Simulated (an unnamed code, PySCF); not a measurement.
Gas-phase enthalpy of formation at 298 K, by the atomisation route, of NC1CCCCC1 (SMILES; C6H13N). Structures are relaxed separately at B3LYP-D3(BJ)/def2-TZVP in the unnamed code, one conformer each, not searched for the lowest. Cores are frozen in the correlated levels unless marked. UHF or UKS for open shells. No spin-orbit coupling. Non-relativistic. CBS marks a two-point X^-3 extrapolation of the correlation energy; Hartree-Fock from the larger set. [CCSD(T)-MP2]/basis is that difference in the basis named. Thermal terms are rigid-rotor harmonic-oscillator values from B3LYP-D3(BJ) frequencies (PySCF) at 298.15 K and 1 atm. 1 Eh = 627.5095 kcal/mol.

| species | count | E, RI-MP2/CBS(aug-cc-pVTZ,aug-cc-pVQZ)+[CCSD(T)-MP2]/aug-cc-pVTZ (unnamed code) (Eh) | E, PBE/def2-TZVPD (unnamed code) (Eh) | measured ΔHf at 0 K (kcal/mol) | H(298) - H(0) of the element (kcal/mol) |
|---|---|---|---|---|---|
| NC1CCCCC1 | 1 | -290.86047 | -290.93088 | - | - |
| C atom | 6 | -37.79159 | -37.79605 | 169.98 | 0.25 |
| H atom | 13 | -0.49995 | -0.49962 | 51.63 | 1.01 |
| N atom | 1 | -54.53190 | -54.53224 | 112.53 | 1.04 |

Molecule: zero-point energy 117.35, H(298) - H(0) 4.98 kcal/mol. The route leaves out scalar relativity and anharmonic zero-point terms, the atoms' spin-orbit terms, and in the frozen-core level the core correlation. Atomic data: G2/97 table in ASE.

Measured: -24.9 kcal/mol (CRC Handbook, as tabulated in the package chemicals). This is an older compilation, not checked against later work.

Problem. Work out De, D0 and ΔHf at 0 and 298 K at both levels, and their errors against the measured value.

Solution. 
The atoms' values sum to 1803.60 (0 K) and 15.67 (thermal), in kcal/mol.
- RI-MP2/CBS(aug-cc-pVTZ,aug-cc-pVQZ)+[CCSD(T)-MP2]/aug-cc-pVTZ: De = 1932.53; D0 = 1932.53 - 117.35 = 1815.18; ΔHf(0 K) = 1803.60 - 1815.18 = -11.58; ΔHf(298 K) = -11.58 + 4.98 - 15.67 = -22.27; error +2.6.
- PBE/def2-TZVPD: De = 1962.40; D0 = 1962.40 - 117.35 = 1845.05; ΔHf(0 K) = 1803.60 - 1845.05 = -41.45; ΔHf(298 K) = -41.45 + 4.98 - 15.67 = -52.14; error -27.2.
